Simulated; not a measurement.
Surface energy of relaxed, unreconstructed slabs of bcc Cs (J/m²), each level at its own lattice constant (under LDA, the (100) slab has 6 atoms instead of 4):

```
face   atoms in the slab   LDA   PBE  PBEsol
-----  -----------------  ----  ----  ------
(100)                  4  0.10  0.07       ?
(110)                  4  0.09  0.06    0.07
(111)                 12  0.11  0.08    0.10
```

Q: Estimate the withheld value from the ratio of PBEsol and PBE on the other faces.

A: Ratios: (110) 1.167, (111) 1.250; mean 1.208. The two ratios differ only because the table's values are rounded. For the (100) face: 0.07 × 1.208 = 0.08 J/m². The run gives 0.08 J/m².

The program's density-functional and Hartree–Fock values are scalar-relativistic unless marked +SOC, with PAW data made under PBE.

The program is a quantum-chemistry and plane-wave code.
